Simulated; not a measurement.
Input for the program: R-PBE0/def2-TZVPPD on CH4S (SMILES CS). Files ending in .json are basis or fitting sets from the Basis Set Exchange.

Input:
```yaml
crystal:
  periodic: [false, false, false]
  atoms:
    - {symbol: C, position_ang: [-1.22501136, 0.03617921, 3.92231725]}
    - {symbol: S, position_ang: [0.55684585, -0.32313185, 3.78604882]}
    - {symbol: H, position_ang: [-1.74194123, -0.21588097, 2.99932902]}
    - {symbol: H, position_ang: [-1.60891428, -0.58466990, 4.73004714]}
    - {symbol: H, position_ang: [-1.39599193, 1.08235369, 4.16696499]}
    - {symbol: H, position_ang: [0.76946967, 0.43259333, 2.69534797]}
basis:
  gaussian:
    orbitals: def2-TZVPPD.json
hamiltonian:
  xc: {name: PBE0}
scf: {lower_state_search: off}
```

Program output:

```
WARN dft: RAYON_NUM_THREADS=1 ignored (pool sized by the plan → 1); use --threads N
Functional definition: PBE0
these checks for a lower state are left out or cut short: stability, starts, cluster_reference, orbital_swaps, neighbouring_geometries, increment
integrals: 0.05 GiB planned
766 factors; their error is unknown
mean field: 0.54 GiB planned
mean field evaluation 1: about -11929.5972 eV, gradient 4.0e1 eV
mean field evaluation 2: about -11927.8707 eV, gradient 4.5e1 eV
mean field evaluation 4: about -11933.2164 eV, gradient 1.1e0 eV
mean field evaluation 8: about -11933.2349 eV, gradient 3.5e-1 eV
mean field evaluation 16: about -11933.2351 eV, gradient 4.5e-6 eV
mean field -11933.23506439 eV, -438.5382999792 hartree, gradient 4.5e-6 eV, S^2 0.000000; 0 other end points of the search recorded, 0 dependent functions left out
reference -11933.23510136 eV, -438.5383013377 hartree; 13, 13 occupied and 143, 143 virtual orbitals, 766 factors
Total energy: -11933.23510136 eV, -438.5383013377 hartree
Checks for a lower state left out: stability, starts, cluster_reference, orbital_swaps, neighbouring_geometries, increment
```

Self-consistency was reached.

Cost: about 1.0 core-seconds (a rough figure).
